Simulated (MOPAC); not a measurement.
# C2H3B (BH2(CCH)): PM7-HH

Aim: the energy change on altering one bond length of C2H3B (BH2(CCH)) at PM7-HH, from 2 runs. 

The calculation is run with MOPAC 23.2.5.

## 1. The structure to begin with

The species is C2H3B (6 atoms), meant as a singlet with charge 0. As SMILES, `[H]B([H])C#C`. Geometry: relaxed at GFN2-xTB.

Bond lengths: B1–C4 1.497 Å, C4–C5 1.207 Å, B1–H2 1.170 Å, B1–H3 1.170 Å, C5–H6 1.052 Å. Angles: B1–C4–C5 179.9°, H2–B1–C4 119.5°, H3–B1–C4 119.5°, C4–C5–H6 179.8°, H2–B1–H3 121.0°.

## 2. The response to a field at PM7-HH

File mol.xyz:

```xyz
6
C2H3B
B      0.568000     0.981560     0.005360
H      1.733690     0.971960     0.100340
H     -0.021130     1.988210    -0.085920
C     -0.181700    -0.313780    -0.000530
C     -0.784880    -1.359230    -0.006870
H     -1.313990    -2.268710    -0.012390
```

File job.mop:

```
PM7-HH 1SCF STATIC SINGLET AUX(PRECISION=6) THREADS=1
C2H3B

B   0.56800 1  0.98156 1  0.00536 1
H   1.73369 1  0.97196 1  0.10034 1
H  -0.02113 1  1.98821 1 -0.08592 1
C  -0.18170 1 -0.31378 1 -0.00053 1
C  -0.78488 1 -1.35923 1 -0.00687 1
H  -1.31399 1 -2.26871 1 -0.01239 1
```

Command:

```sh
$ obabel mol.xyz -omop -xk "PM7-HH 1SCF STATIC SINGLET AUX(PRECISION=6) THREADS=1" -O job.mop
$ mopac job.mop
```

job.out:

```text
MOPAC v23.2.5
PM7-HH CALCULATION RESULTS
[...]
           Empirical Formula: C2 H3 B  =     6 atoms
      MOLECULAR POINT GROUP   :   C2v
[...]
     SCF FIELD WAS ACHIEVED
[...]
          FINAL HEAT OF FORMATION =         66.00265 KCAL/MOL =     276.15509 KJ/MOL
          COSMO AREA              =         88.37 SQUARE ANGSTROMS
          COSMO VOLUME            =         70.18 CUBIC ANGSTROMS
          IONIZATION POTENTIAL    =         10.680625 EV
          HOMO LUMO ENERGIES (EV) =        -10.681 -0.961
          NO. OF FILLED LEVELS    =          7
          MOLECULAR WEIGHT        =         37.8557         POINT GROUP:  C2v
[...]
              NET ATOMIC CHARGES AND DIPOLE CONTRIBUTIONS
  ATOM NO.   TYPE          CHARGE      No. of ELECS.   s-Pop       p-Pop
    1          B           0.073946        2.9261     0.78385     2.14220
    2          H           0.053627        0.9464     0.94637
    3          H           0.053681        0.9463     0.94632
    4          C          -0.192927        4.1929     1.17049     3.02244
    5          C          -0.172365        4.1724     1.15399     3.01838
    6          H           0.184038        0.8160     0.81596
 DIPOLE           X         Y         Z       TOTAL
 POINT-CHG.     0.300     0.522     0.001     0.602
 HYBRID        -0.372    -0.642    -0.003     0.742
 SUM           -0.073    -0.119    -0.002     0.140
[...]
          CARTESIAN COORDINATES
    NO.       ATOM         X         Y         Z
     1         B        1.4020   -0.0001   -0.0002
     2         H        1.9776   -1.0183   -0.0009
     3         H        1.9782    1.0181   -0.0009
     4         C       -0.0946    0.0005    0.0007
     5         C       -1.3016   -0.0005   -0.0003
     6         H       -2.3538    0.0024   -0.0009
 ENERGY OF "REORIENTED" SYSTEM WITHOUT FIELD:       66.00265 Kcal/mol
 APPLIED ELECTRIC FIELD MAGNITUDE:         0.10284 VOLTS PER ANGSTROM
    Step  1 of 36 done (+X)
[...]
 * JOB ENDED NORMALLY *
[...]
```

Wall time 0.08 s (1 thread of Intel Xeon Platinum 8488C (Sapphire Rapids), shared host).

## 3. The distorted shape, same level

File mol.xyz:

```xyz
6

B      0.684203     0.980603     0.014828
H      1.733690     0.971960     0.100340
H      0.095073     1.987253    -0.076452
C     -0.065497    -0.314737     0.008938
C     -0.668677    -1.360187     0.002598
H     -1.197787    -2.269667    -0.002922
```

File run.mop:

```
PM7-HH 1SCF STATIC CHARGE=0 AUX(PRECISION=6) T=10M THREADS=1
mol.xyz

B   0.68420 1  0.98060 1  0.01483 1
H   1.73369 1  0.97196 1  0.10034 1
H   0.09507 1  1.98725 1 -0.07645 1
C  -0.06550 1 -0.31474 1  0.00894 1
C  -0.66868 1 -1.36019 1  0.00260 1
H  -1.19779 1 -2.26967 1 -0.00292 1
```

Command:

```sh
$ obabel mol.xyz -omop -xk "PM7-HH 1SCF STATIC CHARGE=0 AUX(PRECISION=6) T=10M THREADS=1" -O run.mop
$ mopac run.mop
```

run.out:

```text
MOPAC v23.2.5
PM7-HH CALCULATION RESULTS
[...]
           Empirical Formula: C2 H3 B  =     6 atoms
      MOLECULAR POINT GROUP   :   C2v
[...]
     SCF FIELD WAS ACHIEVED
[...]
          FINAL HEAT OF FORMATION =         71.22141 KCAL/MOL =     297.99037 KJ/MOL
          COSMO AREA              =         88.33 SQUARE ANGSTROMS
          COSMO VOLUME            =         70.13 CUBIC ANGSTROMS
          IONIZATION POTENTIAL    =         10.720324 EV
          HOMO LUMO ENERGIES (EV) =        -10.720 -0.990
          NO. OF FILLED LEVELS    =          7
          MOLECULAR WEIGHT        =         37.8557         POINT GROUP:  C2v
[...]
              NET ATOMIC CHARGES AND DIPOLE CONTRIBUTIONS
  ATOM NO.   TYPE          CHARGE      No. of ELECS.   s-Pop       p-Pop
    1          B           0.074128        2.9259     0.77475     2.15112
    2          H           0.044077        0.9559     0.95592
    3          H           0.058785        0.9412     0.94121
    4          C          -0.189416        4.1894     1.16906     3.02035
    5          C          -0.171868        4.1719     1.15400     3.01787
    6          H           0.184294        0.8157     0.81571
 DIPOLE           X         Y         Z       TOTAL
 POINT-CHG.     0.189     0.516    -0.008     0.550
 HYBRID        -0.337    -0.624    -0.001     0.709
 SUM           -0.148    -0.108    -0.009     0.183
[...]
          CARTESIAN COORDINATES
    NO.       ATOM         X         Y         Z
     1         B        1.4035   -0.0096   -0.0002
     2         H        1.9173   -0.9288   -0.0009
     3         H        1.9846    1.0058   -0.0008
     4         C       -0.0931   -0.0018    0.0007
     5         C       -1.3001    0.0030   -0.0003
     6         H       -2.3523    0.0110   -0.0009
 ENERGY OF "REORIENTED" SYSTEM WITHOUT FIELD:       71.22141 Kcal/mol
 APPLIED ELECTRIC FIELD MAGNITUDE:         0.10284 VOLTS PER ANGSTROM
    Step  1 of 36 done (+X)
[...]
 * JOB ENDED NORMALLY *
[...]
```

Wall time 0.1 s (1 thread of Intel Xeon Platinum 8488C (Sapphire Rapids), shared host).

## 4. Summary of results

Level: PM7-HH.

| quantity | value |
| --- | --- |
| first shape: dipole moment | 0.14 D |
| first shape: HOMO energy | -10.68 eV |
| first shape: LUMO energy | -0.96 eV |
| first shape: HOMO–LUMO gap | 9.72 eV |
| first shape: heat of formation | 66.0 kcal/mol |
| distorted shape: dipole moment | 0.18 D |
| distorted shape: HOMO energy | -10.72 eV |
| distorted shape: LUMO energy | -0.99 eV |
| distorted shape: HOMO–LUMO gap | 9.73 eV |
| distorted shape: heat of formation | 71.2 kcal/mol |
| energy change with the B1–H2 bond shortened from 1.170 to 1.053 Å | 0.226 eV |

With the B1–H2 bond shortened from 1.170 to 1.053 Å the energy rises by 0.23 eV (21.8 kJ/mol). The first shape isn't relaxed at this level, so the change isn't measured from a minimum.
